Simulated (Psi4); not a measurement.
**UCCSD/def2-TZVPD (sweep point 6) run of SF (Monosulfur monofluoride)**

What is the vertical doublet–quartet gap of SF (Monosulfur monofluoride) at UCCSD/def2-TZVPD (sweep point 6)? 

Program for the calculation: Psi4 1.11.

4 further runs of the same task are left out: 4 set aside as unsound or not needed.

## (1) Starting point

SF: 2 atoms, total charge 0, spin state doublet. As SMILES, `F[S]`. Geometry: relaxed at PBE0-D4/def2-TZVP.

Bond lengths: F1–S2 1.594 Å.

## (2) The energy at UCCSD/def2-TZVPD (sweep point 6)

The input, job.inp:

```
memory 1.6 GB

molecule system {
  0 2
  F      0.000000     0.000000     0.016120
  S      0.000000     0.000000     1.610410
  symmetry c1
}

set {
  basis           def2-TZVPD
  reference       uhf
  puream          true
  scf_type        pk
  num_frozen_docc 6
  d_convergence   1e-08
  e_convergence   1e-08
  maxiter         100
}

energy_value, wavefunction = energy("ccsd", return_wfn=True)
```

Started as:

```console
$ psi4 -i job.inp -o job.out -n 1
```

job.out:

```text
[...]
  Running in c1 symmetry.
[...]
  Nuclear repulsion =   47.796522801046237
[...]
  Multiplicity = 2
[...]
  Nalpha       = 13
  Nbeta        = 12
[...]
    Number of basis functions: 86
[...]
   @UHF iter   1:  -496.93795174457296   -5.20259e-01   3.21052e-03 DIIS/ADIIS
[...]
   @UHF iter  14:  -496.97034535301106   -7.67386e-12   5.75444e-09 DIIS
[...]
   @S^2 Observed:                7.669052942E-01
[...]
    Orbital Energies [Eh]
    ---------------------
    Alpha Occupied:
       1A    -92.060496     2A    -26.341118     3A     -9.056870
       4A     -6.752405     5A     -6.734254     6A     -6.731805
       7A     -1.645361     8A     -0.986803     9A     -0.734240
      10A     -0.719722    11A     -0.684562    12A     -0.472673
      13A     -0.405527
    Alpha Virtual:
      14A      0.048333    15A      0.073776    16A      0.080028
      17A      0.083642    18A      0.128838    19A      0.180328
      20A      0.190073    21A      0.193827    22A      0.215785
      23A      0.217052    24A      0.283204    25A      0.297013
[...]
  @UHF Final Energy:  -496.97034535301106
   => Energetics <=
    Nuclear Repulsion Energy =             47.7965228010462369
    One-Electron Energy =                -783.6356386266052141
    Two-Electron Energy =                 238.8687704725479648
    Total Energy =                       -496.9703453530110551
  UHF NO Occupations:
  HONO-2 :   11  A 1.9994952
  HONO-1 :   12  A 1.9925348
[...]
 Multipole Moments:
 ------------------------------------------------------------------------------------
     Multipole            Electronic (a.u.)      Nuclear  (a.u.)        Total (a.u.)
 ------------------------------------------------------------------------------------
 L = 1.  Multiply by 2.5417464519 to convert [e a0] to [Debye]
 Dipole X            :          0.0000000            0.0000000            0.0000000
 Dipole Y            :         -0.0000000            0.0000000           -0.0000000
 Dipole Z            :         -0.5319011            0.9590779            0.4271768
 Magnitude           :                                                    0.4271768
[...]
      * MP2 total energy                      = -497.363419521097455
[...]
      * CCSD total energy                     = -497.383522539165710
[...]
```

Wall time 35 s (1 thread of Intel Xeon at 2.70GHz, shared host); peak memory 0.69 GiB.

## (3) The quartet at the same level

The input, input.in:

```
memory 1600 MB

molecule {
  0 4
  F      0.000000     0.000000     0.016120
  S      0.000000     0.000000     1.610410
  units angstrom
  symmetry c1
}

set {
  reference       uhf
  puream          true
  scf_type        pk
  num_frozen_docc 6
  d_convergence   1e-08
  e_convergence   1e-08
  maxiter         100
}

e = energy("ccsd/def2-TZVPD")
```

Started as:

```console
$ psi4 -i input.in -o input.out -n 1
```

input.out:

```text
[...]
  Running in c1 symmetry.
[...]
  Nuclear repulsion =   47.796522801046237
[...]
  Multiplicity = 4
[...]
  Nalpha       = 14
  Nbeta        = 11
[...]
    Number of basis functions: 86
[...]
   @UHF iter   1:  -496.83812191149650   -4.20429e-01   3.62299e-03 DIIS/ADIIS
[...]
   @UHF iter  13:  -496.88332976665498   -9.15179e-12   7.77419e-09 DIIS
[...]
   @S^2 Observed:                3.759539506E+00
[...]
    Orbital Energies [Eh]
    ---------------------
    Alpha Occupied:
       1A    -92.094966     2A    -26.311965     3A     -9.087881
       4A     -6.778238     5A     -6.778238     6A     -6.770633
       7A     -1.658716     8A     -1.057983     9A     -0.757112
      10A     -0.726082    11A     -0.726082    12A     -0.498906
      13A     -0.498906    14A     -0.293687
    Alpha Virtual:
      15A      0.071595    16A      0.071595    17A      0.077515
      18A      0.084976    19A      0.174908    20A      0.190956
      21A      0.190956    22A      0.196518    23A      0.196518
      24A      0.274322    25A      0.274322    26A      0.314083
[...]
  @UHF Final Energy:  -496.88332976665498
   => Energetics <=
    Nuclear Repulsion Energy =             47.7965228010462369
    One-Electron Energy =                -783.4464526444971852
    Two-Electron Energy =                 238.7666000767960099
    Total Energy =                       -496.8833297666549811
  UHF NO Occupations:
  HONO-2 :   12  A 1.0000000
  HONO-1 :   13  A 1.0000000
[...]
 Multipole Moments:
 ------------------------------------------------------------------------------------
     Multipole            Electronic (a.u.)      Nuclear  (a.u.)        Total (a.u.)
 ------------------------------------------------------------------------------------
 L = 1.  Multiply by 2.5417464519 to convert [e a0] to [Debye]
 Dipole X            :          0.0000000            0.0000000            0.0000000
 Dipole Y            :          0.0000000            0.0000000            0.0000000
 Dipole Z            :         -0.5702418            0.9590779            0.3888362
 Magnitude           :                                                    0.3888362
[...]
      * MP2 total energy                      = -497.271330436085861
[...]
      * CCSD total energy                     = -497.287136309915070
[...]
```

Run time: 43 s. Hardware: 1 thread of Intel Xeon at 2.70GHz, shared host; peak memory 0.7 GiB.

## (4) Outcome

Level: UCCSD/def2-TZVPD (sweep point 6), 6 core orbitals frozen.

| quantity | value |
| --- | --- |
| doublet: total energy | -497.38352 Eh |
| doublet: HOMO energy (Hartree–Fock orbitals) (highest over α and β) | -10.55 eV |
| doublet: LUMO energy (Hartree–Fock orbitals) (lowest over α and β) | -0.06 eV |
| doublet: correlation energy (6 core orbitals frozen) | -413.2 mEh |
| doublet: ⟨S²⟩ of the reference determinant | 0.767 |
| doublet: T1 diagnostic | 0.027 |
| quartet: total energy | -497.28714 Eh |
| quartet: HOMO energy (Hartree–Fock orbitals) (highest over α and β) | -7.99 eV |
| quartet: LUMO energy (Hartree–Fock orbitals) (lowest over α and β) | 0.07 eV |
| quartet: correlation energy (6 core orbitals frozen) | -403.8 mEh |
| quartet: ⟨S²⟩ of the reference determinant | 3.760 |
| quartet: T1 diagnostic | 0.033 |
| vertical energy of the quartet above the doublet | 2.623 eV |

At this shape the quartet lies 2.62 eV (253 kJ/mol) above the doublet.
